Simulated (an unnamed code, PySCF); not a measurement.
System: C₂H₂Cl₂, net charge 0, singlet state. SMILES: Cl/C=C\Cl
Structure (B3LYP-D3(BJ)/def2-TZVP (unnamed code) minimum search):
```
C
C 1 1.3247
H 1 1.0801 2 120.58
H 2 1.0801 1 120.58 3 0.00
Cl 2 1.7206 4 114.38 1 180.00
Cl 1 1.7206 3 114.38 2 180.00
```


Property: enthalpy of formation at 298 K (from the atomisation energy, B3LYP-D3(BJ)/def2-TZVP harmonic zero-point and thermal terms from PySCF, and the atoms' enthalpies of formation in the G2/97 table; no spin-orbit terms, and no core term in the frozen-core levels), in kcal/mol. Correlated levels leave the core frozen unless marked. UHF or UKS for open shells. Spin-orbit coupling is left out. Non-relativistic. The coupled-cluster limit lacks core correlation, which all-electron functionals hold. Basis-set limits of correlation are two-point, X^-3; Hartree-Fock from the larger set. [CCSD(T)-MP2]/basis is that difference in the basis named.

Measured: 1.1 kcal/mol (CRC Handbook, as tabulated in the package chemicals); it holds spin-orbit and relativistic effects, which these rows lack, and core correlation, which the frozen-core levels lack. This is an older compilation, not checked against later work.

| level | program | enthalpy of formation at 298 K (kcal/mol) | error against measurement |
|---|---|---|---|
| SVWN5/def2-TZVPD | unnamed code | -94.6 | -95.7 |
| r2SCAN/def2-TZVPD | unnamed code | -4.9 | -6.0 |
| B3LYP-D4/def2-TZVPD | unnamed code + dftd4 | 1.8 | 0.7 |
| PBE0/6-31G* | unnamed code | -3.2 | -4.3 |
| PBE0/def2-TZVPD | unnamed code | -6.9 | -8.0 |
| BHLYP-D3(BJ)/def2-TZVPD | unnamed code + dftd3 | 22.0 | 20.9 |
| r2SCANh-D4/def2-TZVPD | unnamed code + dftd4 | -0.9 | -2.0 |
| wB97X/def2-TZVPD | unnamed code | 0.4 | -0.7 |
| MP2/cc-pV(T+d)Z | unnamed code | -0.5 | -1.6 |
| CCSD/6-31G* | unnamed code | 52.7 | 51.6 |
| CCSD(T)/STO-3G | unnamed code | 24.0 | 22.9 |
| CCSD(T)/cc-pV(T+d)Z | unnamed code | 16.7 | 15.6 |
| CCSD(T) with core electrons (1s frozen past Ne)/cc-pwCVTZ | unnamed code | 13.2 | 12.1 |
| RI-MP2/CBS(cc-pV(T+d)Z,cc-pV(Q+d)Z)+[CCSD(T)-MP2]/cc-pV(T+d)Z | unnamed code | -0.1 | -1.2 |
| CCSD(T)/CBS(cc-pV(T+d)Z,cc-pV(Q+d)Z) | unnamed code | 0.1 | -1.0 |
